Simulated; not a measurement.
Input file:

```yaml
crystal:
  periodic: [false, false, false]
  atoms:
    - {symbol: Be, position_ang: [0.000000, 0.000000, 0.233096]}
    - {symbol: Be, position_ang: [0.000000, 0.000000, -1.915193]}
    - {symbol: H, position_ang: [0.000000, 0.000000, 1.682096]}
basis:
  gaussian: {orbitals: cc-pVDZ}
magnetization: {spin_polarized: true, initial_magnetization: 1}
hamiltonian: {xc: {name: PBE}}
correlation: {method: rpa, electrons: outside_noble_gas}
```

```sh
$ dft run in.yaml --threads 1 --pin off --events-out ev --progress --plain --max-ram 2393MiB
```

The program prints:

```
302 factors; integrals over basis functions are off by at most 1.3e-3 eV
mean field evaluation 1: about -812.9049 eV, gradient 7.0e0 eV
mean field evaluation 2: about -812.8893 eV, gradient 6.9e0 eV
mean field evaluation 4: about -813.4157 eV, gradient 5.0e-1 eV
mean field evaluation 8: about -813.4193 eV, gradient 6.0e-3 eV
mean field evaluation 16: about -812.2029 eV, gradient 4.0e0 eV
mean field evaluation 32: about -813.4364 eV, gradient 2.6e-1 eV
mean field -813.41926405 eV, -29.8926065983 hartree, gradient 3.1e-6 eV, S^2 0.751800; 6 other end points of the search recorded, 0 dependent functions left out
2 core orbitals not correlated: weight in the atoms' cores, before any rotation towards them, 1.000 or more for the frozen orbitals, at most 0.000 for the correlated occupied ones
reference -809.73831502 eV, -29.7573342168 hartree; 3, 2 occupied and 28, 29 virtual orbitals, 302 factors
Total energy: -813.99255173 eV, -29.9136745322 hartree
```

Ran on 1 thread of Arm Neoverse V1, shared host: 1.9 s wall, 0.08 GiB peak host memory.
